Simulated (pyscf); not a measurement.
A first-order saddle from PySCF, ωB97X-D3(BJ)/def2-SVP:

```xyz
12

C      1.5644     0.2078     0.3621
C     -0.4047     0.5405     1.1177
O     -0.8239     1.5669     0.3280
H      1.7175    -0.3876    -0.5511
H      2.2156    -0.1308     1.1784
H      1.6765     1.2759     0.1513
H      0.0805     0.9430     2.0230
Si    -1.9204     1.1184    -0.8847
H      0.3656    -0.2851     0.5858
H     -2.2141     2.3620    -1.6440
H     -1.2791     0.1125    -1.7788
H     -3.1639     0.5613    -0.2911
```

Surface: singlet, charge 0. Lowest wavenumbers (cm⁻¹): 1082i, 90, 127, 151, 219.

Q: What reaction is this the transition state of?

A: methane (CH₄) + :HC–O–SiH₃ [singlet] ⇌ H₃C–CH₂–O–SiH₃, an insertion read from left to right: C–H broken and C–C, C–H formed. At CCSD(T)/def2-TZVPP + ΔMP2(QZVPP) it lies +48.1 kJ/mol from the left side and +371.0 kJ/mol from the right (each side as separated species; the free carbene was computed with H and Si cis about C–O, while the saddle has them trans, so +48.1 is not the barrier from the trans carbene). On the reactant side the descent ends in a complex (not fully relaxed), 26.4 kJ/mol under the separated species and 80.6 kJ/mol under the saddle at ωB97X-D3(BJ)/def2-TZVP; the first figure is against the cis carbene too, so it should not be read as the binding of methane alone. :HC–O–SiH₃ [singlet], in its cis form, lies 188.4 kJ/mol over its isomer H₃C–O–SiH: [singlet] (electronic energy, ωB97M-D3(BJ)/def2-TZVP). H₃C–CH₂–O–SiH₃ lies 75.7 kJ/mol over its isomer H₃C–CH₂–SiH₂–OH (electronic energy, ωB97M-D3(BJ)/def2-TZVP). This is the saddle that the search found; another between the same sides may lie lower. The CCSD(T) − MP2 part came from the unnamed code, without density fitting, on the same reference.
